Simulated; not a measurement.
We consider spinel ZnGa₂O₄, described by LDA (plane waves, PAW).

Numerical settings: plane-wave cutoff 520 eV, 8×8×8 k mesh, Fermi–Dirac smearing 0.01 eV, scalar-relativistic PAW data made under PBE.

Shape and atoms are relaxed at each volume.

Pressure at four volumes; x = ln(V/10.015 Å³). One pressure is withheld.

```
V (Å³/atom)        x  P (GPa)
-----------  -------  -------
9.615        -0.0408        ?
9.815        -0.0202     4.33
10.015        0.0000     0.00
10.416        0.0393    -7.36
```

Problem. Pass a parabola P(x) through the three rows shown, estimate the bulk modulus and its pressure derivative near zero pressure, and predict the withheld pressure.

Solution. Slopes between the rows: (0.00 − (4.33))/(0.0000 − (-0.0202)) = -214.36 and (-7.36 − (0.00))/(0.0393 − (0.0000)) = -187.28 GPa. Their difference over the span 0.0595 is c = 27.08/0.0595 = 455.1 GPa, so P(x) = 4.33 + (-214.36)(x − (-0.0202)) + 455.1 (x − (-0.0202))(x − (0.0000)). At the middle row B = −dP/dx = −[-214.36 + 455.1 × 0.0202] = 205.2 GPa, and B′ = dB/dP = 2c/B = 4.4. At x = -0.0408 the parabola gives 9.13 GPa; the run gives 9.17 GPa. The Birch–Murnaghan fit to the energies at all volumes has B0 = 205 GPa and B′ = 4.5.

The program is a code for electronic structure.
